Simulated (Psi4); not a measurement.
**BLYP/6-311+G(d,p) run of C3O2 (carbon suboxide)**

Aim: the energy change on altering one bond length of C3O2 (carbon suboxide) at BLYP/6-311+G**, from 2 runs. 

Program for the calculation: Psi4 1.11.

2 further runs of the same task are left out: 2 set aside as unsound or not needed.

**1. The system as given**

C3O2: 5 atoms, total charge 0, spin state singlet. SMILES: `O=C=C=C=O`. Geometry: relaxed at PBE0-D4/def2-TZVP.

Bond lengths: O1–C2 1.155 Å, C2–C3 1.272 Å, C3–C4 1.272 Å, C4–O5 1.155 Å. Angles: O1–C2–C3 180.0°, C2–C3–C4 179.9°, C3–C4–O5 180.0°.

**2. The energy at BLYP/6-311+G(d,p)**

File calc.inp:

```
memory 1600 MB

molecule molecule1 {
  0 1
  O      0.309400    -2.066800     1.252900
  C      0.166300    -1.090000     0.652600
  C      0.008600    -0.014800    -0.008100
  C     -0.146600     1.060500    -0.669200
  O     -0.287900     2.037500    -1.269700
  units angstrom
  symmetry c1
  no_reorient
  no_com
}

set basis 6-311+G**
set puream true
set e_convergence 1e-09
set d_convergence 1e-08
set scf_type pk
set dft_radial_points 99
set dft_spherical_points 590

energy('blyp')
```

The run is started by

```
$ psi4 -i calc.inp -o calc.out -n 1
```

calc.out:

```text
[...]
  Running in c1 symmetry.
[...]
  Nuclear repulsion =  123.055122810583683
[...]
  Multiplicity = 1
[...]
  Nalpha       = 17
  Nbeta        = 17
[...]
    Number of basis functions: 110
[...]
   @RKS iter   1:  -264.40642774664553   -1.53397e-01   8.33458e-03 ADIIS/DIIS
[...]
   @RKS iter  12:  -264.77667492699550   -3.63798e-12   1.53388e-09 DIIS
[...]
    Orbital Energies [Eh]
    ---------------------
    Doubly Occupied:
       1A    -18.852871     2A    -18.852858     3A    -10.049054
       4A    -10.049040     5A     -9.943192     6A     -1.049409
       7A     -1.048833     8A     -0.751842     9A     -0.642126
      10A     -0.474885    11A     -0.469197    12A     -0.438698
      13A     -0.438698    14A     -0.415348    15A     -0.415348
      16A     -0.262221    17A     -0.262221
[...]
  @RKS Final Energy:  -264.77667492699550
   => Energetics <=
    Nuclear Repulsion Energy =            123.0551228105836827
    One-Electron Energy =                -602.8203094583026314
    Two-Electron Energy =                 248.3620176875749337
    DFT Exchange-Correlation Energy =     -33.3735059668514396
    Empirical Dispersion Energy =           0.0000000000000000
    VV10 Nonlocal Energy =                  0.0000000000000000
    Total Energy =                       -264.7766749269954971
[...]
 Multipole Moments:
 ------------------------------------------------------------------------------------
     Multipole            Electronic (a.u.)      Nuclear  (a.u.)        Total (a.u.)
 ------------------------------------------------------------------------------------
 L = 1.  Multiply by 2.5417464519 to convert [e a0] to [Debye]
 Dipole X            :         -0.6457817            0.6459084            0.0001267
 Dipole Y            :          0.9450210           -0.9452410           -0.0002200
 Dipole Z            :          0.5340869           -0.5340366            0.0000503
 Magnitude           :                                                    0.0002588
[...]
```

Run time: 14 s. Hardware: 1 thread of Intel Xeon Platinum 8488C (Sapphire Rapids), shared host; peak memory 0.52 GiB.

**3. The distorted shape: energy and gradient at BLYP/6-311+G(d,p)**

File c3o2.xyz:

```xyz
5
C3O2
O      0.423875    -2.848205     1.733119
C      0.166300    -1.090000     0.652600
C      0.008600    -0.014800    -0.008100
C     -0.146600     1.060500    -0.669200
O     -0.287900     2.037500    -1.269700
```

File run.py:

```python
import numpy as np
from ase.calculators.psi4 import Psi4
from ase.io import read

a = read('c3o2.xyz')
calc = Psi4(atoms=a, method='blyp', basis='6-311+G**', memory='1600MB', num_threads=1, charge=0, multiplicity=1, label='calc', reference='rks')
calc.psi4.set_options({'puream': True, 'e_convergence': 1e-09, 'd_convergence': 1e-08, 'scf_type': 'pk', 'dft_radial_points': 99, 'dft_spherical_points': 590})
a.calc = calc

forces = a.get_forces()
print(f'energy: {a.get_potential_energy():.6f} eV')
print('forces / eV A^-1')
print(np.round(forces, 5))
```

The run is started by

```
$ python run.py
```

calc.dat:

```text
[...]
  Running in c1 symmetry.
[...]
  Nuclear repulsion =  107.909936472964489
[...]
  Multiplicity = 1
[...]
  Nalpha       = 17
  Nbeta        = 17
[...]
    Number of basis functions: 110
[...]
   @RKS iter   1:  -264.21478855401858   -5.66113e-01   7.38246e-03 DIIS/ADIIS
[...]
   @RKS iter  14:  -264.51782873980136   -1.23350e-11   6.13836e-09 DIIS
[...]
    Orbital Energies [Eh]
    ---------------------
    Doubly Occupied:
       1A    -18.918983     2A    -18.826241     3A    -10.108481
       4A    -10.068705     5A     -9.996846     6A     -1.108008
       7A     -0.803840     8A     -0.786962     9A     -0.690568
      10A     -0.528234    11A     -0.484626    12A     -0.484626
      13A     -0.372025    14A     -0.344117    15A     -0.344117
      16A     -0.237376    17A     -0.237376
[...]
  @RKS Final Energy:  -264.51782873980136
   => Energetics <=
    Nuclear Repulsion Energy =            107.9099364729644890
    One-Electron Energy =                -572.3751929373345320
    Two-Electron Energy =                 232.9911284960859916
    DFT Exchange-Correlation Energy =     -33.0437007715172868
    Empirical Dispersion Energy =           0.0000000000000000
    VV10 Nonlocal Energy =                  0.0000000000000000
    Total Energy =                       -264.5178287398013595
[...]
 Multipole Moments:
 ------------------------------------------------------------------------------------
     Multipole            Electronic (a.u.)      Nuclear  (a.u.)        Total (a.u.)
 ------------------------------------------------------------------------------------
 L = 1.  Multiply by 2.5417464519 to convert [e a0] to [Debye]
 Dipole X            :         -0.2340583            0.0002979           -0.2337603
 Dipole Y            :          1.6014644           -0.0019875            1.5994769
 Dipole Z            :         -0.9842766            0.0012209           -0.9830557
 Magnitude           :                                                    1.8919220
[...]
  -Total Gradient:
     Atom            X                  Y                   Z
    ------   -----------------  -----------------  -----------------
       1        0.012782060647    -0.087233212769     0.053609735628
       2       -0.010215150127     0.069895555450    -0.042959004254
       3       -0.007839354351     0.053619565075    -0.032946422126
       4        0.002827807348    -0.019320643536     0.011862649484
       5        0.002444508413    -0.016960599244     0.010432634870
[...]
```

On the terminal:

```text
Memory set to   1.490 GiB by Python driver.
  Threads set to 1 by Python driver.

  Memory set to   1.490 GiB by Python driver.
  Threads set to 1 by Python driver.
energy: -7197.896748 eV
forces / eV A^-1
[[-0.65728  4.48571 -2.75672]
 [ 0.52528 -3.59417  2.20904]
 [ 0.40312 -2.75723  1.69417]
 [-0.14541  0.99351 -0.61   ]
 [-0.1257   0.87215 -0.53647]]
```

It took 20 s on 1 thread of Intel Xeon Platinum 8488C (Sapphire Rapids), shared host; peak memory 0.54 GiB.

**4. Outcome**

At BLYP/6-311+G**:

| quantity | value |
| --- | --- |
| first shape: total energy | -264.77667 Eh |
| first shape: dipole moment | 0.00 D |
| first shape: HOMO energy | -7.14 eV |
| first shape: LUMO energy | -2.60 eV |
| first shape: HOMO–LUMO gap | 4.54 eV |
| distorted shape: total energy | -264.51783 Eh |
| distorted shape: dipole moment | 4.81 D |
| distorted shape: HOMO energy | -6.46 eV |
| distorted shape: LUMO energy | -5.41 eV |
| distorted shape: HOMO–LUMO gap | 1.04 eV |
| distorted shape: largest force on an atom | 5.306 eV/Å |
| energy change with the O1–C2 bond stretched from 1.155 to 2.080 Å | 7.044 eV |

In words: One bond (distorted shape) is far stretched, which a spin-restricted single reference describes badly; a broken-symmetry solution may lie lower. With the O1–C2 bond stretched from 1.155 to 2.080 Å the energy rises by 7.04 eV (162 kcal/mol). The first shape isn't relaxed at this level, so the change isn't measured from a minimum. A restricted reference can't describe the breaking bond well at this length.
